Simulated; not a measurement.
Reactions of C₃H₆O₃, SMILES `COCC(=O)O`.

Gas-phase electronic energies from the program, PBE0-D4/def2-TZVP geometries. CBS: MP2 limit from def2 TZ/QZ plus the TZ coupled-cluster correction, frozen cores. This one scheme is used for every species. DFT in def2-TZVPP. Open shells (•) are unrestricted, without spin–orbit coupling. Each species was taken in one conformer, which may not be the lowest.

```csv
reaction,CCSD(T)/CBS(def2) (kcal/mol)
`COCC(=O)O` → `COCOC=O`,8.1
`COCC(=O)O` + H₂S → `O=C(O)CS` + CH₃OH,-6.0
`COCC(=O)O` → `COC(O)C=O`,15.4
`COCC(=O)O` → `C1OCOCO1`,?
`COCC(=O)O` + H₂ → `COC` + `O=CO`,-8.7
`COCC(=O)O` → `[CH2]C(=O)O`• + `C[O]`•,?
```

Fill in the missing values. (Estimate.)

The program gave: `COCC(=O)O` → `C1OCOCO1`: +21.5 kcal/mol; `COCC(=O)O` → `[CH2]C(=O)O`• + `C[O]`•: +85.3 kcal/mol.

Largest T1 diagnostic: 0.019, for `C[O]`•.

Wall-clock times of runs on species here: PBE0-D4/def2-TZVP vibrational analysis (9 runs), 0.15 s to 3.2 min each. They ran on 2 to 4 threads of various AMD EPYC and Arm Neoverse processors (where recorded). Some shared hosts; development build.
